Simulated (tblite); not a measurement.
# [C3H4F2]+ (SMILES [CH2][CH+]C(F)F): GFN2-xTB

Aim: the vertical doublet–quartet gap of [C3H4F2]+ at GFN2-xTB, from 2 runs. The job is set up through an ASE script.

The calculation is run with tblite 0.8.0.

5 further runs of the same task are left out: 5 set aside as unsound or not needed.

## 1. Starting point

The species is [C3H4F2]+ (9 atoms), meant as a doublet with charge +1. SMILES: `[CH2][CH+]C(F)F`. The shape is that of a GFN2-xTB optimisation. This is one conformer, not always the lowest.

Bond lengths: C1–C2 1.322 Å, C2–C3 1.526 Å, C3–F4 1.323 Å, C3–F5 1.320 Å, C1–H6 1.088 Å, C1–H7 1.091 Å, C2–H8 1.091 Å, C3–H9 1.129 Å. Some angles: C1–C2–C3 124.5°, C2–C3–F4 113.9°, C2–C3–F5 113.5°, F4–C3–F5 109.2°, C1–C2–H8 124.3°, C3–C2–H8 111.2°, C2–C1–H6 125.6°, C2–C1–H7 121.1°, C2–C3–H9 103.3°, F4–C3–H9 108.5°.

## 2. Energy and gradient at GFN2-xTB

File run.py:

```python
import json
import numpy as np
from ase import Atom, Atoms
from tblite.ase import TBLite
from ase.units import Debye

molecule = Atoms([
    Atom("C", (0.690090, -0.202090, 1.210050)),
    Atom("C", (0.535000, 0.214820, -0.034680)),
    Atom("C", (-0.749130, 0.057690, -0.844790)),
    Atom("F", (-1.487920, -0.978200, -0.481770)),
    Atom("F", (-0.547020, 0.010950, -2.148120)),
    Atom("H", (-0.113530, -0.454490, 1.898810)),
    Atom("H", (1.683960, -0.370800, 1.627580)),
    Atom("H", (1.308630, 0.719020, -0.615400)),
    Atom("H", (-1.320080, 1.003090, -0.611670)),
])
start = molecule.get_positions()

molecule.calc = TBLite(
    method="GFN2-xTB",
    charge=1,
    multiplicity=2,
    accuracy=0.1,
    spin_polarization=1.0,
)
print(f"Potential energy: {molecule.get_potential_energy():.6f} eV")
print(f"Dipole: {np.linalg.norm(molecule.get_dipole_moment()) / Debye:.4f} D")
print("Charges:", np.round(molecule.get_charges(), 4))
print("Forces (eV/angstrom):")
for a, F in zip(molecule, molecule.get_forces()):
    print(f"{a.symbol:<2} {F[0]:11.6f} {F[1]:11.6f} {F[2]:11.6f}")
json.dump(dict(energy=molecule.get_potential_energy(), forces=molecule.get_forces().tolist(), dipole=molecule.get_dipole_moment().tolist(), charges=molecule.get_charges().tolist(),
               symbols=molecule.get_chemical_symbols(), start=start.tolist(), final=molecule.positions.tolist()), open("results.json", "w"))
```

On the command line:

```
$ python run.py
```

Standard output:

```text
------------------------------------------------------------
  cycle        total energy    energy error   density error
------------------------------------------------------------
      1     -17.24185103886  -1.7395259E+01   1.5157907E-01
      2     -17.31120419116  -6.9353152E-02   9.2831202E-02
      3     -17.29001489530   2.1189296E-02   4.8033257E-02
      4     -17.31824696844  -2.8232073E-02   3.3827773E-02
      5     -17.32820126138  -9.9542929E-03   8.4114024E-03
      6     -17.32848804570  -2.8678432E-04   3.8235600E-03
      7     -17.32856832335  -8.0277649E-05   1.3852964E-03
      8     -17.32857350543  -5.1820796E-06   5.3649562E-04
      9     -17.32857378558  -2.8014868E-07   1.8689657E-04
     10     -17.32857387495  -8.9364175E-08   7.9341476E-05
     11     -17.32857388671  -1.1765142E-08   3.6766343E-05
     12     -17.32857389010  -3.3853986E-09   9.9727014E-06
     13     -17.32857389018  -8.3037577E-11   2.7743831E-06
     14     -17.32857389024  -5.6552096E-11   9.5013574E-07
------------------------------------------------------------

 total:                                   0.013 sec
Potential energy: -471.534513 eV
Dipole: 3.1492 D
Charges: [-0.0101  0.017   0.3255 -0.0958 -0.0853  0.2043  0.2243  0.2054  0.2148]
Forces (eV/angstrom):
C     0.018917   -0.021879    0.043551
C    -0.047898    0.023052   -0.070288
C     0.061661   -0.033776    0.009962
F    -0.013296   -0.003280   -0.000942
F    -0.000249    0.001051    0.004954
H    -0.009035    0.006642    0.008084
H    -0.000276   -0.004483   -0.005971
H     0.008853    0.007181    0.003472
H    -0.018677    0.025492    0.007178
```

It took 0.48 s on 1 thread of Intel Xeon at 2.50GHz (Skylake/Cascade Lake), shared host.

## 3. The quartet at the same level

File calc.py:

```python
# GFN2-xTB energy and gradient with ASE
import json
import numpy as np
from ase import Atoms
from ase.units import Bohr
from tblite.ase import TBLite
from ase.units import Debye

molecule = Atoms(["C", "C", "C", "F", "F", "H", "H", "H", "H"], positions=Bohr * np.array([
    [1.304081, -0.381895, 2.286663],
    [1.011003, 0.405951, -0.065536],
    [-1.415651, 0.109018, -1.596422],
    [-2.811761, -1.848530, -0.910413],
    [-1.033718, 0.020693, -4.059358],
    [-0.214541, -0.858862, 3.588231],
    [3.182223, -0.700710, 3.075680],
    [2.472952, 1.358751, -1.162937],
    [-2.494590, 1.895565, -1.155889],
]))
start = molecule.get_positions()

molecule.calc = TBLite(
    method="GFN2-xTB",
    charge=1,
    multiplicity=4,
    accuracy=0.1,
    spin_polarization=1.0,
)
print(f"E: {molecule.get_potential_energy():.6f} eV")
print(f"Dipole: {np.linalg.norm(molecule.get_dipole_moment()) / Debye:.4f} D")
for a, q in zip(molecule, molecule.get_charges()):
    print(f"{a.symbol}{a.index + 1} {q:+.4f}")
print("Forces (eV/angstrom):")
for a, F in zip(molecule, molecule.get_forces()):
    print(f"{a.symbol:<2} {F[0]:11.6f} {F[1]:11.6f} {F[2]:11.6f}")
json.dump(dict(energy=molecule.get_potential_energy(), forces=molecule.get_forces().tolist(), dipole=molecule.get_dipole_moment().tolist(), charges=molecule.get_charges().tolist(),
               symbols=molecule.get_chemical_symbols(), start=start.tolist(), final=molecule.positions.tolist()), open("results.json", "w"))
```

On the command line:

```
$ python calc.py
```

Standard output:

```text
------------------------------------------------------------
  cycle        total energy    energy error   density error
------------------------------------------------------------
      1     -16.97885766864  -1.7132266E+01   1.8186653E-01
      2     -17.07283199518  -9.3974327E-02   1.4506484E-01
      3     -17.12024603876  -4.7414044E-02   1.0476997E-01
      4     -17.12204843543  -1.8023967E-03   7.4577479E-02
      5     -17.14258292378  -2.0534488E-02   2.2900603E-02
      6     -17.14530680202  -2.7238782E-03   1.2323306E-02
      7     -17.14544368063  -1.3687862E-04   7.2083757E-03
      8     -17.14573267083  -2.8899020E-04   9.8512397E-04
      9     -17.14573127347   1.3973593E-06   9.9058910E-04
     10     -17.14573555466  -4.2811817E-06   2.7698903E-04
     11     -17.14573584515  -2.9049783E-07   1.9083739E-04
     12     -17.14573603175  -1.8659758E-07   5.6902638E-05
     13     -17.14573604657  -1.4822277E-08   1.3487934E-05
     14     -17.14573604793  -1.3574741E-09   2.9188598E-06
     15     -17.14573604795  -1.8495427E-11   1.7634933E-06
------------------------------------------------------------

 total:                                   0.014 sec
E: -466.559242 eV
Dipole: 2.9379 D
C1 -0.0490
C2 -0.0078
C3 +0.3277
F4 -0.0711
F5 -0.0709
H6 +0.2202
H7 +0.2489
H8 +0.2167
H9 +0.1852
Forces (eV/angstrom):
C     0.903112   -2.939845    8.635460
C    -0.690005    2.761902   -8.707887
C    -0.534496    0.838910   -0.156454
F     0.238575   -0.283819    0.179694
F     0.194943   -0.125567   -0.148555
H     0.097575    0.069671    0.316092
H     0.076865   -0.292301    0.189316
H    -0.054186    0.080952   -0.152255
H    -0.232383   -0.109903   -0.155410
```

It took 0.44 s on 1 thread of Intel Xeon at 2.50GHz (Skylake/Cascade Lake), shared host.

## 4. Summary of results

At GFN2-xTB:

| quantity | value |
| --- | --- |
| doublet: total energy | -17.32857 Eh |
| doublet: largest force on an atom | 0.088 eV/Å |
| quartet: total energy | -17.14574 Eh |
| quartet: largest force on an atom | 9.167 eV/Å |
| vertical energy of the quartet above the doublet | 4.975 eV |

At this shape the quartet lies 4.98 eV (480 kJ/mol) above the doublet. Mulliken charges (doublet) run from -0.10 on F4 to +0.33 on C3.
